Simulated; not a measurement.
Input file:

```yaml
crystal:
  periodic: [false, false, false]
  atoms:
    - {symbol: Be, position_ang: [0.000000, 0.000000, -0.817237]}
    - {symbol: Be, position_ang: [0.000000, 0.000000, -2.965526]}
    - {symbol: H, position_ang: [0.000000, 0.000000, 3.782763]}
basis:
  gaussian: {orbitals: "6-31G*"}
magnetization: {spin_polarized: false, initial_magnetization: 1}
correlation: {method: ccsdt_q_b, electrons: outside_noble_gas}
output: {forces: true}
```

```sh
$ dft run in.yaml --threads 1 --pin off --events-out ev --progress --plain --max-ram 2393MiB
```

Output:

```
529 factors; integrals over basis functions are off by at most 1.6e-7 eV
mean field evaluation 1: about -799.6217 eV, gradient 1.2e1 eV
mean field evaluation 2: about -799.6246 eV, gradient 1.2e1 eV
mean field evaluation 4: about -803.1628 eV, gradient 6.2e0 eV
mean field evaluation 8: about -805.5998 eV, gradient 2.6e0 eV
mean field evaluation 16: about -805.6895 eV, gradient 1.9e-6 eV
mean field evaluation 32: about -803.7489 eV, gradient 1.1e1 eV
mean field evaluation 64: about -805.6894 eV, gradient 1.6e-2 eV
mean field evaluation 96: about -798.7325 eV, gradient 1.5e0 eV
mean field -805.68945276 eV, -29.6085412728 hartree, gradient 1.7e-6 eV, S^2 0.750000; 2 other end points of the search recorded, 0 dependent functions left out
mean field evaluation 128: about -805.3190 eV, gradient 2.8e0 eV
mean field evaluation 160: about -805.6895 eV, gradient 5.2e-4 eV
...
determinant -805.68945276 eV, -29.6085412728 hartree, with singles and doubles -808.65174635 eV, -29.7174035544 hartree
determinant -802.42652431 eV, -29.4886308641 hartree, with singles and doubles -804.90469898 eV, -29.5797021036 hartree
determinant -805.16704635 eV, -29.5893431914 hartree, with singles and doubles -808.61296865 eV, -29.7159785004 hartree
determinant -805.16704635 eV, -29.5893431914 hartree, with singles and doubles -808.53415321 eV, -29.7130820862 hartree
determinant -805.68945276 eV, -29.6085412728 hartree, with singles and doubles -808.57461396 eV, -29.7145689916 hartree
unrestricted determinant -806.75484666 eV, -29.6476937768 hartree, S^2 1.6571
2 core orbitals not correlated: weight in the atoms' cores, before any rotation towards them, 1.000 or more for the frozen orbitals, at most 0.000 for the correlated occupied ones
reference -805.68945276 eV, -29.6085412728 hartree; 3, 2 occupied and 27, 28 virtual orbitals, 529 factors
second order -1.84474874 eV of doubles, -0.00007154 eV of singles
...
cycle  16  -3.01468723 eV  change    1.6e-5 eV  update   2.6e-5
cycle  17  -3.01469553 eV  change   -8.3e-6 eV  update   2.0e-5
cycle  18  -3.01471125 eV  change   -1.6e-5 eV  update   1.5e-5
cycle  19  -3.01470601 eV  change    5.2e-6 eV  update   1.2e-5
cycle  20  -3.01469889 eV  change    7.1e-6 eV  update   6.6e-6
cycle  21  -3.01469638 eV  change    2.5e-6 eV  update   4.7e-6
cycle  22  -3.01469609 eV  change    2.9e-7 eV  update   3.4e-6
cycle  23  -3.01469645 eV  change   -3.6e-7 eV  update   1.9e-6
cycle  24  -3.01469641 eV  change    4.0e-8 eV  update   7.8e-7
cycle  25  -3.01469624 eV  change    1.7e-7 eV  update   1.9e-7
perturbative correction -0.00949126 eV, -0.0003487974 hartree
the calculation of the forces begins
Total energy: -808.71364026 eV, -29.7196781138 hartree
Atom 0 at     0.000000     0.000000    -0.817237 Å, force     0.000000     0.000000     0.925892 eV/Å
Atom 1 at     0.000000     0.000000    -2.965526 Å, force     0.000000    -0.000000    -0.925037 eV/Å
Atom 2 at     0.000000     0.000000     3.782763 Å, force     0.000000     0.000000    -0.000855 eV/Å
Dipole moment:    -0.000000     0.000000     0.001446 e Å
```

Forces (eV/Å):
```
Be   0.000  0.000  0.926
Be   0.000  0.000 -0.925
H    0.000  0.000 -0.001
```

Ran on 1 thread of Arm Neoverse V1, shared host: 22 s wall, 0.33 GiB peak host memory.
